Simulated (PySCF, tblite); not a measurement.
# C4H10OSi: Lewis adducts

Aim: compute the Lewis adducts of C4H10OSi (`C[C@@H](C=O)C[SiH3]`).

Programs: tblite 0.8.0 and PySCF 2.14.0, with routines of our own; each step states its level. All values are computed. Atoms count from 0.

### Step 1. The starting structure

16 atoms, charge 0, multiplicity 1; geometry from: start built from the parent or by distance geometry.

### Step 2. Relaxing the molecule with GFN2-xTB

Job settings and geometry (Å):

```
{"job": {"kind": "relax", "xc": "GFN2-xTB", "basis": "xTB"}, "charge": 0, "multiplicity": 1}
C     -1.788500     0.682000    -0.273900
C     -0.579900     0.289500     0.510100
C     -0.954100    -0.875600     1.448600
O     -0.501500    -1.983600     1.370600
C      0.590800    -0.082300    -0.397400
Si     2.289300    -0.140700     0.361500
H     -1.594800     1.568400    -0.904400
H     -2.129400    -0.117500    -0.914900
H     -2.628800     0.935500     0.394900
H     -0.295400     1.115000     1.189200
H     -1.749500    -0.626100     2.190200
H      0.639400     0.660800    -1.211400
H      0.389500    -1.040100    -0.878200
H      2.374700    -1.108100     1.482600
H      3.308700    -0.468000    -0.655400
H      2.614200     1.208800     0.932800
```

Run with:

```
> OMP_NUM_THREADS=1 python redox_run.py task.json out
```

This one command runs all jobs of the session in turn.

Standard output:

```text
step      E/eV     max force
  0    -528.66925    1.620
  1    -528.74976    0.569
  2    -528.76053    0.239
  3    -528.76593    0.369
  4    -528.76904    0.226
  5    -528.77152    0.183
  6    -528.77414    0.124
  7    -528.77508    0.088
  8    -528.77607    0.059
  9    -528.77656    0.054
 10    -528.77714    0.075
 11    -528.77781    0.085
 12    -528.77868    0.079
 13    -528.77957    0.077
 14    -528.78050    0.104
 15    -528.78151    0.102
 16    -528.78265    0.089
 17    -528.78373    0.085
 18    -528.78456    0.067
 19    -528.78514    0.055
 20    -528.78566    0.053
 21    -528.78618    0.071
 22    -528.78673    0.078
 23    -528.78725    0.063
 24    -528.78771    0.058
 25    -528.78811    0.052
 26    -528.78848    0.054
 27    -528.78887    0.069
 28    -528.78923    0.056
 29    -528.78947    0.038
 30    -528.78961    0.025
 31    -528.78969    0.027
 32    -528.78980    0.029
 33    -528.78992    0.032
 34    -528.79003    0.028
 35    -528.79014    0.028
 36    -528.79025    0.027
 37    -528.79041    0.037
 38    -528.79062    0.040
 39    -528.79085    0.044
 40    -528.79108    0.042
 41    -528.79127    0.028
 42    -528.79142    0.031
 43    -528.79153    0.031
 44    -528.79162    0.030
 45    -528.79170    0.024
 46    -528.79179    0.026
 47    -528.79188    0.028
 48    -528.79196    0.026
 49    -528.79205    0.022
 50    -528.79214    0.030
 51    -528.79226    0.032
 52    -528.79233    0.019
 53    -528.79238    0.017
 54    -528.79241    0.016
 55    -528.79246    0.020
 56    -528.79250    0.018
 57    -528.79253    0.009
```

Relaxation path: (not every step is listed)

| step | energy from step 0 (eV) | largest force (eV/Å) |
| --- | --- | --- |
| 0 | 0.0000 | 1.6201 |
| 1 | -0.0805 | 0.5687 |
| 2 | -0.0913 | 0.2393 |
| 3 | -0.0967 | 0.3691 |
| 4 | -0.0998 | 0.2259 |
| 5 | -0.1023 | 0.1832 |
| 6 | -0.1049 | 0.1242 |
| 7 | -0.1058 | 0.0879 |
| 8 | -0.1068 | 0.0590 |
| 12 | -0.1094 | 0.0794 |
| 16 | -0.1134 | 0.0895 |
| 20 | -0.1164 | 0.0529 |
| 24 | -0.1185 | 0.0577 |
| 28 | -0.1200 | 0.0562 |
| 32 | -0.1205 | 0.0287 |
| 36 | -0.1210 | 0.0271 |
| 40 | -0.1218 | 0.0418 |
| 44 | -0.1224 | 0.0298 |
| 48 | -0.1227 | 0.0256 |
| 52 | -0.1231 | 0.0187 |
| 53 | -0.1231 | 0.0175 |
| 54 | -0.1232 | 0.0164 |
| 55 | -0.1232 | 0.0202 |
| 56 | -0.1232 | 0.0184 |
| 57 | -0.1233 | 0.0094 |

Distances of close pairs at the start and the end, largest changes first:

| bond | before (Å) | after (Å) | change (Å) |
| --- | --- | --- | --- |
| C4–Si5 | 1.861 | 1.905 | +0.044 |
| C0–C1 | 1.493 | 1.533 | +0.040 |
| C1–C2 | 1.542 | 1.503 | -0.039 |
| Si5–H15 | 1.501 | 1.470 | -0.031 |
| Si5–H13 | 1.483 | 1.456 | -0.028 |
| C0–H6 | 1.105 | 1.087 | -0.018 |
| C0–H8 | 1.103 | 1.088 | -0.015 |
| Si5–H14 | 1.477 | 1.465 | -0.012 |

The final coordinates are the input of the step that follows.

### Step 3. Infrared spectrum with GFN2-xTB

Job settings and geometry (Å):

```
{"job": {"kind": "ir", "xc": "GFN2-xTB", "basis": "xTB"}, "charge": 0, "multiplicity": 1}
C     -1.837298     0.680459    -0.267621
C     -0.562845     0.301929     0.495728
C     -0.875712    -0.831874     1.431578
O     -0.261256    -1.856541     1.523052
C      0.587023    -0.050473    -0.442602
Si     2.280184    -0.197436     0.418244
H     -1.657581     1.558792    -0.882762
H     -2.143313    -0.137339    -0.917039
H     -2.651131     0.902878     0.419624
H     -0.281724     1.153087     1.130505
H     -1.772881    -0.649648     2.058720
H      0.651358     0.716554    -1.217165
H      0.344989    -0.986840    -0.947739
H      2.313503    -1.197733     1.475051
H      3.266617    -0.512426    -0.617419
H      2.584870     1.124500     0.984647
```

Standard output:

```text
mode    cm-1     km/mol
  1      19.0      1.36
  2      89.1      4.34
  3     105.7      5.56
  4     167.1      1.68
  5     206.9      0.11
  6     269.7      8.10
  7     319.5      1.56
  8     404.4      6.02
  9     515.4     25.28
 10     543.4     38.31
 11     620.7     24.29
 12     748.8      9.25
 13     772.2     79.74
 14     793.3    169.79
 15     799.9    405.13
 16     806.4    191.27
 17     854.3     22.08
 18     894.6     14.19
 19     970.9     13.77
 20    1036.8      8.47
 21    1085.6      7.59
 22    1114.1      6.21
 23    1176.1      4.22
 24    1243.1      6.34
 25    1284.0      4.20
 26    1312.9      5.84
 27    1382.8     24.51
 28    1409.4      2.33
 29    1472.2      0.81
 30    1495.9      4.92
 31    1501.0      2.98
 32    1791.2    249.72
 33    2210.6    318.39
 34    2257.1    335.99
 35    2338.7    233.30
 36    2739.2    159.97
 37    2893.3     25.44
 38    2970.9     40.53
 39    2991.6     22.83
 40    3027.0     44.12
 41    3032.6     26.89
 42    3041.2     22.00
ZPE 327.228  H(298)-E 352.920  G(298)-E 240.208 kJ/mol  S 378.04 J/(mol K)
```

Which atoms move in the most intense modes:

| cm⁻¹ | km/mol | atoms |
| --- | --- | --- |
| 793 | 169.8 | H13 53 %, H15 33 % |
| 800 | 405.1 | H14 31 %, H15 23 %, H13 21 %, Si5 13 % |
| 806 | 191.3 | C4 19 %, H11 17 %, H14 14 %, H15 13 % |
| 1791 | 249.7 | C2 60 %, O3 39 % |
| 2211 | 318.4 | H15 97 % |
| 2257 | 336.0 | H14 97 % |
| 2339 | 233.3 | H13 97 % |
| 2739 | 160.0 | H10 94 % |

### Step 4. Optimising the geometry at PBE0-D3(BJ)/def2-SVP

The job, as its differences from that of step 3:

```diff
@@ -1,2 +1,2 @@
-{"job": {"kind": "ir", "xc": "GFN2-xTB", "basis": "xTB"}, "charge": 0, "multiplicity": 1}
+{"job": {"xc": "PBE0", "basis": "def2-SVP", "d3": "d3bj", "grid": 1, "kind": "geom"}, "charge": 0, "multiplicity": 1}
 C     -1.837298     0.680459    -0.267621
```

Standard output:

```text
step   0  E = -522.49559201  max force = 0.014232
step   1  E = -522.49837609  max force = 0.002860
step   2  E = -522.49850644  max force = 0.000930
step   3  E = -522.49852760  max force = 0.000335
step   4  E = -522.49853106  max force = 0.000174
optimisation converged
```

Run time: 1.9 min. Hardware: 1 thread of Intel Xeon at 2.50GHz, shared host.

Relaxation path:

| step | energy from step 0 (eV) | largest force component (eV/Å) |
| --- | --- | --- |
| 0 | 0.0000 | 0.7318 |
| 1 | -0.0758 | 0.1471 |
| 2 | -0.0793 | 0.0478 |
| 3 | -0.0799 | 0.0172 |
| 4 | -0.0800 | 0.0089 |

Close pairs (by a distance rule), those that changed most:

| bond | before (Å) | after (Å) | change (Å) |
| --- | --- | --- | --- |
| Si5–H13 | 1.456 | 1.491 | +0.035 |
| Si5–H14 | 1.465 | 1.495 | +0.031 |
| Si5–H15 | 1.470 | 1.499 | +0.029 |
| C4–Si5 | 1.905 | 1.891 | -0.014 |
| C0–H8 | 1.088 | 1.101 | +0.013 |
| C2–H10 | 1.110 | 1.123 | +0.013 |
| C0–H7 | 1.088 | 1.101 | +0.013 |
| C0–H6 | 1.087 | 1.100 | +0.012 |

Final coordinates:

```
C    -1.8293    0.6758   -0.3080
C    -0.5771    0.2871    0.4856
C    -0.9472   -0.8245    1.4397
O    -0.4482   -1.9169    1.4552
C     0.6019   -0.0888   -0.4065
Si    2.2976   -0.1591    0.4266
H    -1.6337    1.5661   -0.9229
H    -2.1322   -0.1417   -0.9806
H    -2.6786    0.9053    0.3546
H    -0.3178    1.1523    1.1281
H    -1.7748   -0.5627    2.1518
H     0.6909    0.6440   -1.2263
H     0.4084   -1.0666   -0.8782
H     2.3716   -1.1604    1.5286
H     3.3326   -0.4874   -0.6014
H     2.6158    1.1898    0.9970
```

| at the end point | value |
| --- | --- |
| point group (found at 0.08 Å tolerance) | C1 |
| rotational constants (GHz, main isotopes) | 3.863, 1.903, 1.409 |
| dipole moment (D) | 2.80 |

### Step 5. Relaxing the molecule with GFN2-xTB

This step treats HO−, `[OH-]`.

Job settings and geometry (Å):

```
{"job": {"kind": "relax", "xc": "GFN2-xTB", "basis": "xTB"}, "charge": -1, "multiplicity": 1}
O      0.506400    -0.006100    -0.005300
H     -0.500900     0.008700    -0.023000
```

Standard output:

```text
step      E/eV     max force
  0    -127.37934    1.033
  1    -127.39472    0.033
  2    -127.39473    0.004
```

Relaxation path:

| step | energy from step 0 (eV) | largest force (eV/Å) |
| --- | --- | --- |
| 0 | 0.0000 | 1.0333 |
| 1 | -0.0154 | 0.0330 |
| 2 | -0.0154 | 0.0040 |

The bond:

| bond | before (Å) | after (Å) | change (Å) |
| --- | --- | --- | --- |
| O0–H1 | 1.008 | 0.979 | -0.029 |

The next job starts from the end point, and lists it.

### Step 6. Vibrational analysis with GFN2-xTB

Job settings and geometry (Å):

```
{"job": {"kind": "ir", "xc": "GFN2-xTB", "basis": "xTB"}, "charge": -1, "multiplicity": 1}
O      0.492069    -0.005908    -0.005534
H     -0.486556     0.008444    -0.022764
```

Standard output:

```text
mode    cm-1     km/mol
  1    3396.9    247.99
ZPE 20.318  H(298)-E 28.995  G(298)-E -22.457 kJ/mol  S 172.57 J/(mol K)
```

Which atoms move in the most intense modes:

| cm⁻¹ | km/mol | atoms |
| --- | --- | --- |
| 3397 | 248.0 | H1 94 % |

### Step 7. Relaxing the molecule at PBE0-D3(BJ)/def2-SVP

This step treats HO−, `[OH-]`.

Job settings and geometry (Å):

```
{"job": {"xc": "PBE0", "basis": "def2-SVP", "d3": "d3bj", "grid": 1, "kind": "geom"}, "charge": -1, "multiplicity": 1}
O      0.492069    -0.005908    -0.005534
H     -0.486556     0.008444    -0.022764
```

Standard output:

```text
step   0  E = -75.57981879  max force = 0.001462
step   1  E = -75.57982108  max force = 0.000127
optimisation converged
```

Run time: 0.62 s. Hardware: 1 thread of Intel Xeon at 2.50GHz, shared host.

Along the way:

| step | energy from step 0 (eV) | largest force component (eV/Å) |
| --- | --- | --- |
| 0 | 0.0000 | 0.0752 |
| 1 | -0.0001 | 0.0065 |

The bond:

| bond | before (Å) | after (Å) | change (Å) |
| --- | --- | --- | --- |
| O0–H1 | 0.979 | 0.981 | +0.002 |

Where it ended (Å):

| atom | x (Å) | y (Å) | z (Å) |
| --- | --- | --- | --- |
| O0 | 0.4930 | -0.0076 | -0.0035 |
| H1 | -0.4874 | 0.0102 | -0.0248 |

| at the end point | value |
| --- | --- |
| point group (found at 0.08 Å tolerance) | Cinfv |
| rotational constants (GHz, main isotopes) | 554.2, 554.2 |

### Step 8. Single point (C₄H₁₀OSi): wB97X-D3(BJ)/ma-def2-SVP

Geometry: PBE0-D3(BJ)/def2-SVP.

Job settings and geometry (Å):

```
{"job": {"kind": "sp", "xc": "wB97X", "basis": "ma-def2-SVP", "d3": "d3bj", "grid": 2}, "charge": 0, "multiplicity": 1}
C     -1.829256     0.675848    -0.308022
C     -0.577068     0.287107     0.485640
C     -0.947208    -0.824488     1.439738
O     -0.448241    -1.916861     1.455184
C      0.601890    -0.088810    -0.406479
Si     2.297646    -0.159135     0.426645
H     -1.633689     1.566127    -0.922937
H     -2.132178    -0.141750    -0.980597
H     -2.678633     0.905301     0.354570
H     -0.317762     1.152309     1.128132
H     -1.774822    -0.562702     2.151756
H      0.690943     0.643964    -1.226272
H      0.408396    -1.066623    -0.878191
H      2.371605    -1.160386     1.528625
H      3.332558    -0.487369    -0.601392
H      2.615792     1.189821     0.997044
```

Standard output:

```text
coarse grid: 13256 points
cycle   1  E = -522.8179105036  dE =  6.137e-01  |g| = 7.575e-01  |ddm| = 4.242e+00
cycle   2  E = -522.7199162087  dE =  9.799e-02  |g| = 1.115e+00  |ddm| = 2.553e+00
cycle   3  E = -522.9483645980  dE = -2.284e-01  |g| = 4.233e-02  |ddm| = 1.769e+00
cycle   4  E = -522.9490413920  dE = -6.768e-04  |g| = 2.362e-02  |ddm| = 1.510e-01
cycle   5  E = -522.9491985196  dE = -1.571e-04  |g| = 6.693e-03  |ddm| = 5.717e-02
cycle   6  E = -522.9492162370  dE = -1.772e-05  |g| = 1.900e-03  |ddm| = 2.133e-02
cycle   7  E = -522.9492181698  dE = -1.933e-06  |g| = 6.125e-04  |ddm| = 9.537e-03
final grid: 121688 points
cycle   8  E = -523.0262853897  dE = -1.520e-05  |g| = 5.787e-03  |ddm| = 3.650e-02
cycle   9  E = -523.0262810547  dE =  4.335e-06  |g| = 7.744e-03  |ddm| = 1.460e-02
cycle  10  E = -523.0262918295  dE = -1.077e-05  |g| = 3.103e-04  |ddm| = 8.154e-03
cycle  11  E = -523.0262918526  dE = -2.306e-08  |g| = 1.402e-04  |ddm| = 7.884e-04
cycle  12  E = -523.0262918584  dE = -5.787e-09  |g| = 1.574e-05  |ddm| = 3.724e-04
converged SCF energy = -523.0262918584
```

Run time: 23 s. Hardware: 1 thread of Intel Xeon at 2.50GHz, shared host.

### Step 9. Relaxing the molecule with GFN2-xTB

This step treats C₄H₁₁OSi−, `C[C@@H](C[O-])C[SiH3]`.

Job settings and geometry (Å):

```
{"job": {"kind": "relax", "xc": "GFN2-xTB", "basis": "xTB"}, "charge": -1, "multiplicity": 1}
C     -1.813000     0.669700    -0.313300
C     -0.587800     0.295800     0.462600
C     -0.929800    -0.832100     1.442900
O     -0.450700    -1.902200     1.434600
C      0.598700    -0.092700    -0.395100
Si     2.286600    -0.160900     0.417900
H     -1.633300     1.572000    -0.933900
H     -2.120700    -0.132700    -0.975600
H     -2.669600     0.898500     0.353300
H     -0.327100     1.149600     1.133400
H     -1.781700    -0.566700     2.144900
H      0.682500     0.637300    -1.226400
H      0.397200    -1.064300    -0.861600
H      2.379000    -1.162300     1.519700
H      3.325100    -0.470400    -0.600900
H      2.609400     1.191700     1.018000
H     -0.082000    -0.487200     2.042200
```

Standard output:

```text
step      E/eV     max force
  0    -544.59591   15.090
  1    -546.16114    5.809
  2    -546.68789    3.613
  3    -547.29174    2.277
  4    -547.37533    1.093
  5    -547.46432    0.832
  6    -547.50178    0.680
  7    -547.52400    0.375
  8    -547.54075    0.352
  9    -547.55272    0.434
 10    -547.56530    0.329
 11    -547.57304    0.231
 12    -547.57783    0.226
 13    -547.58239    0.214
 14    -547.58803    0.222
 15    -547.59480    0.283
 16    -547.60128    0.234
 17    -547.60547    0.155
 18    -547.60764    0.110
 19    -547.60915    0.108
 20    -547.61039    0.091
 21    -547.61148    0.084
 22    -547.61266    0.081
 23    -547.61404    0.111
 24    -547.61555    0.116
 25    -547.61698    0.101
 26    -547.61824    0.083
 27    -547.61956    0.089
 28    -547.62137    0.123
 29    -547.62398    0.166
 30    -547.62729    0.208
 31    -547.63064    0.158
 32    -547.63338    0.119
 33    -547.63543    0.111
 34    -547.63727    0.127
 35    -547.63932    0.136
 36    -547.64174    0.140
 37    -547.64463    0.139
 38    -547.64806    0.123
 39    -547.65207    0.155
 40    -547.65642    0.163
 41    -547.66066    0.159
 42    -547.66431    0.160
 43    -547.66714    0.174
 44    -547.66796    0.240
 45    -547.67213    0.163
 46    -547.67547    0.198
 47    -547.68000    0.149
 48    -547.68265    0.100
 49    -547.68395    0.090
 50    -547.68486    0.072
 51    -547.68603    0.093
 52    -547.68719    0.062
 53    -547.68804    0.056
 54    -547.68852    0.049
 55    -547.68911    0.061
 56    -547.68993    0.087
 57    -547.69086    0.084
 58    -547.69165    0.056
 59    -547.69233    0.067
 60    -547.69312    0.084
 61    -547.69416    0.118
 62    -547.69525    0.106
 63    -547.69608    0.058
 64    -547.69664    0.058
 65    -547.69713    0.062
 66    -547.69768    0.063
 67    -547.69825    0.044
 68    -547.69870    0.038
 69    -547.69907    0.047
 70    -547.69949    0.056
 71    -547.69998    0.055
 72    -547.70039    0.037
 73    -547.70073    0.047
 74    -547.70107    0.047
 75    -547.70159    0.064
 76    -547.70230    0.070
 77    -547.70307    0.065
 78    -547.70370    0.067
 79    -547.70426    0.057
 80    -547.70492    0.065
 81    -547.70580    0.086
 82    -547.70669    0.085
 83    -547.70732    0.055
 84    -547.70770    0.051
 85    -547.70801    0.050
 86    -547.70841    0.055
 87    -547.70903    0.071
 88    -547.70957    0.056
 89    -547.71000    0.041
 90    -547.71033    0.043
 91    -547.71067    0.045
 92    -547.71108    0.053
 93    -547.71155    0.056
 94    -547.71196    0.055
 95    -547.71227    0.041
 96    -547.71251    0.038
 97    -547.71272    0.029
 98    -547.71290    0.028
 99    -547.71302    0.019
100    -547.71309    0.019
101    -547.71315    0.017
102    -547.71322    0.019
103    -547.71333    0.030
104    -547.71347    0.035
105    -547.71364    0.032
106    -547.71380    0.031
107    -547.71394    0.032
108    -547.71409    0.034
109    -547.71428    0.040
110    -547.71451    0.035
111    -547.71476    0.028
112    -547.71498    0.032
113    -547.71516    0.032
114    -547.71532    0.026
115    -547.71547    0.026
116    -547.71560    0.027
117    -547.71570    0.021
118    -547.71576    0.016
119    -547.71578    0.014
120    -547.71580    0.012
121    -547.71581    0.010
```

Relaxation path: (not every step is listed)

| step | energy from step 0 (eV) | largest force (eV/Å) |
| --- | --- | --- |
| 0 | 0.0000 | 15.0903 |
| 1 | -1.5652 | 5.8094 |
| 2 | -2.0920 | 3.6131 |
| 3 | -2.6958 | 2.2773 |
| 4 | -2.7794 | 1.0934 |
| 5 | -2.8684 | 0.8319 |
| 6 | -2.9059 | 0.6802 |
| 7 | -2.9281 | 0.3747 |
| 8 | -2.9448 | 0.3524 |
| 18 | -3.0117 | 0.1096 |
| 28 | -3.0255 | 0.1226 |
| 38 | -3.0521 | 0.1231 |
| 48 | -3.0867 | 0.0998 |
| 58 | -3.0957 | 0.0562 |
| 68 | -3.1028 | 0.0383 |
| 78 | -3.1078 | 0.0669 |
| 88 | -3.1137 | 0.0561 |
| 98 | -3.1170 | 0.0277 |
| 108 | -3.1182 | 0.0336 |
| 116 | -3.1197 | 0.0270 |
| 117 | -3.1198 | 0.0215 |
| 118 | -3.1199 | 0.0161 |
| 119 | -3.1199 | 0.0136 |
| 120 | -3.1199 | 0.0119 |
| 121 | -3.1199 | 0.0096 |

Close pairs (by a distance rule), those that changed most:

| bond | before (Å) | after (Å) | change (Å) |
| --- | --- | --- | --- |
| C2–H16 | 1.094 | 1.206 | +0.112 |
| C2–O3 | 1.172 | 1.282 | +0.110 |
| Si5–H15 | 1.515 | 1.470 | -0.044 |
| C1–C2 | 1.533 | 1.569 | +0.036 |
| Si5–H13 | 1.492 | 1.461 | -0.031 |
| C0–C1 | 1.498 | 1.523 | +0.025 |
| C4–Si5 | 1.875 | 1.895 | +0.021 |
| C0–H8 | 1.109 | 1.090 | -0.019 |

The end geometry stands in the next job.

### Step 10. Infrared spectrum with GFN2-xTB

Job settings and geometry (Å):

```
{"job": {"kind": "ir", "xc": "GFN2-xTB", "basis": "xTB"}, "charge": -1, "multiplicity": 1}
C     -1.870133     0.512641    -0.376686
C     -0.578419     0.423633     0.425322
C     -0.736059    -0.650167     1.558127
O     -1.179592    -1.806462     1.226173
C      0.601541     0.018933    -0.442591
Si     2.171121    -0.226719     0.590898
H     -1.749753     1.117116    -1.280109
H     -2.162743    -0.499070    -0.653976
H     -2.667688     0.943750     0.229252
H     -0.362330     1.396943     0.892701
H     -1.300434    -0.139650     2.413421
H      0.765341     0.755311    -1.239317
H      0.351388    -0.926502    -0.927652
H      2.519410    -1.562908     1.068594
H      3.274446     0.038580    -0.396280
H      2.412159     0.816265     1.598561
H      0.394523    -0.668685     1.976407
```

Standard output:

```text
mode    cm-1     km/mol
  1      84.1      8.68
  2     115.4      2.52
  3     178.5      4.69
  4     210.2     69.88
  5     243.9      8.13
  6     280.1      0.37
  7     339.5     45.73
  8     377.4     63.18
  9     510.0     44.80
 10     568.5    167.86
 11     598.3      8.12
 12     703.0    119.65
 13     767.9     70.47
 14     797.0    146.15
 15     819.7     73.98
 16     854.9    596.47
 17     895.5    209.54
 18     946.8     80.58
 19     963.3     12.27
 20    1020.4     26.28
 21    1078.2     31.23
 22    1119.9      2.80
 23    1178.8     28.09
 24    1244.8     33.13
 25    1269.9     94.96
 26    1289.3     22.64
 27    1309.8    178.01
 28    1354.4     18.56
 29    1381.5     61.91
 30    1401.0    139.45
 31    1457.0     61.80
 32    1483.2     10.70
 33    1498.0      3.18
 34    1511.2      4.43
 35    1815.1    856.63
 36    1908.0    603.78
 37    2166.8    357.50
 38    2247.9    330.23
 39    2304.5    504.90
 40    2842.2    145.65
 41    2883.6    129.91
 42    2938.4    135.95
 43    2972.8     38.70
 44    2989.4     94.93
 45    3013.9     23.11
ZPE 346.521  H(298)-E 371.064  G(298)-E 261.975 kJ/mol  S 365.89 J/(mol K)
```

The strongest bands and the atoms that carry them (share of the mass-weighted mode):

| cm⁻¹ | km/mol | atoms |
| --- | --- | --- |
| 855 | 596.5 | H14 43 %, H15 22 %, Si5 13 % |
| 896 | 209.5 | H14 46 %, H15 19 %, H13 18 % |
| 1310 | 178.0 | C2 27 %, H9 26 %, O3 20 % |
| 1815 | 856.6 | H16 82 % |
| 1908 | 603.8 | H14 94 % |
| 2167 | 357.5 | H15 96 % |
| 2248 | 330.2 | H13 96 % |
| 2304 | 504.9 | H10 90 % |

(Part 1 of 3 ends here.)
